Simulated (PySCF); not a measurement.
Order these species by their calculated properties.

Species are written as SMILES; each is one conformer at its optimised geometry, gas phase, non-relativistic unless stated; the electronic structure was computed with PySCF and density fitting.

The conformers computed, where there is a choice (atom-mapped SMILES and torsion angles):
- `[CH:1]1=[CH:2][SiH2:3][C:4]([c:5]2[cH:6][cH:7][cH:8][s:9]2)=[CH:10]1`: Si3–C4–C5–C6 0°
- `[CH:1]#[C:2][CH2:3][CH2:4][Si:5]1([F:6])[CH2:7][SiH2:8][CH2:9]1`: C2–C3–C4–Si5 66°, C3–C4–Si5–F6 58°
- `[CH3:1]/[CH:2]=[N:3]/[Si@@H:4]([NH2:5])[O:6][CH2:7][CH3:8]`: C2–N3–Si4–N5 -125°, N3–Si4–O6–C7 -173°, Si4–O6–C7–C8 157°, H–N5–Si4–N3 -63°, H–N5–Si4–N3 68°
- `[CH3:1][C:2](=[O:3])[NH:4][SiH2:5][N:6]([CH3:7])[CH3:8]`: C1–C2–N4–Si5 -179°, C2–N4–Si5–N6 177°, N4–Si5–N6–C7 52°
- `[CH3:1][C:2]([CH3:3])([CH3:4])[C:5](=[O:6])[Cl:7]`: C1–C2–C5–O6 0°
- `[CH3:1][CH2:2][C@@H:3]([CH2:4][SiH3:5])[SiH2:6][CH2:7][SiH3:8]`: C1–C2–C3–C4 170°, C2–C3–C4–Si5 56°, C2–C3–Si6–C7 99°, C3–Si6–C7–Si8 -174°
- `[CH3:1][O:2][S:3]([CH3:4])(=[O:5])=[O:6]`: C1–O2–S3–C4 180°
- `[CH3:1][CH2:2][CH2:3][CH2:4][SiH2:5][Si@@H:6]([CH3:7])[SiH3:8]`: C1–C2–C3–C4 179°, C2–C3–C4–Si5 179°, C3–C4–Si5–Si6 176°, C4–Si5–Si6–C7 178°
- `[CH2:1]=[C:2]([CH3:3])[C+:4]([CH3:5])[CH2:6][CH3:7]`: C1–C2–C4–C5 -20°, C2–C4–C6–C7 -177°
- `[CH3:1][CH2:2][N:3]([CH2:4][CH3:5])/[P:6]=[CH:7]\[F:8]`: C1–C2–N3–C4 80°, C2–N3–C4–C5 95°, C2–N3–P6–C7 180°
- `[CH3:1][P@H+:2]([PH2:3])[C:4]([CH3:5])([CH3:6])[CH3:7]`: C1–P2–C4–C5 60°, H–P3–P2–C1 149°, H–P3–P2–C1 56°

**Question.** Rank by dipole moment, lowest first (PBE0/pcSseg-1 at GFN2-xTB geometries).
A. `C#CCC[Si]1(F)C[SiH2]C1` (C6H11FSi2)
B. `C1=C[SiH2]C(c2cccs2)=C1` (C8H8SSi)
C. `C/C=N/[Si@@H](N)OCC` (C4H12N2OSi)
D. `Cc1ccc(Cl)oc1=O` (C6H5ClO2)
E. `N(C)(C)[SiH2]NC(C)=O` (C4H12N2OSi)
F. `C#CF` (C2HF)

**Answer.** B (0.47 D), F (0.64 D), C (1.46 D), A (1.72 D), E (3.88 D), D (4.34 D).

**Question.** Rank by smallest rotational constant, highest first (GFN2-xTB).
A. `CC(C)(C)C(=O)Cl` (C5H9ClO)
B. `C(CC#C)[Si]1(F)C[SiH2]C1` (C6H11FSi2)
C. `C#CF` (C2HF)
D. `C/C=N/[Si@@H](N)OCC` (C4H12N2OSi)
E. `S(C)(OC)(=O)=O` (C2H6O3S)
F. `CCCC[SiH2][Si@@H](C)[SiH3]` (C5H18Si3)
G. `CC[C@@H](C[SiH3])[SiH2]C[SiH3]` (C5H18Si3)

**Answer.** C (9.716 GHz), E (2.533 GHz), A (1.464 GHz), D (0.722 GHz), B (0.643 GHz), G (0.435 GHz), F (0.338 GHz).

**Question.** By how much do the two ends of that ranking differ?

**Answer.** By 9.378 GHz, between `C#CF` (fluoroacetylene) and `CCCC[SiH2][Si@@H](C)[SiH3]`.

**Question.** Rank by HOMO–LUMO gap, lowest first (PBE0/pcSseg-1 at GFN2-xTB geometries).
A. `C/C=N/[Si@@H](N)OCC` (C4H12N2OSi)
B. `C#CF` (C2HF)
C. `[SiH2]1C[Si](CCC#C)(C1)F` (C6H11FSi2)
D. `C=C(C)[C+](C)CC` ([C7H13]+)
E. `CC[C@@H](C[SiH3])[SiH2]C[SiH3]` (C5H18Si3)
F. `CCCC[SiH2][Si@@H](C)[SiH3]` (C5H18Si3)

**Answer.** D (4.83 eV), A (6.48 eV), F (7.32 eV), C (7.98 eV), E (8.38 eV), B (10.05 eV).

**Question.** Rank by HOMO energy, highest first (PBE0/pcSseg-1 at GFN2-xTB geometries).
A. `C=C(C)[C+](C)CC`
B. `CCN(CC)/P=C\F`
C. `CCCC[SiH2][Si@@H](C)[SiH3]`
D. `CC(C)(C)C(=O)Cl`
E. `C[P@H+](P)C(C)(C)C`

**Answer.** B (-5.82 eV), C (-7.73 eV), D (-8.34 eV), E (-12.87 eV), A (-13.22 eV).

**Question.** Give the two extremes of that set in hartree.

**Answer.** `C=C(C)[C+](C)CC`: -0.486 Eh; `CCN(CC)/P=C\F`: -0.214 Eh.

Run times: 13 timed runs behind this (PBE0/pcSseg-1 NMR shielding; inputs of 4 to 26 atoms) took 2.2 s to 2.5 min of wall time each (median 45 s), on one thread of various Arm Neoverse and Intel Xeon processors (where recorded). Some hosts were shared with other jobs.
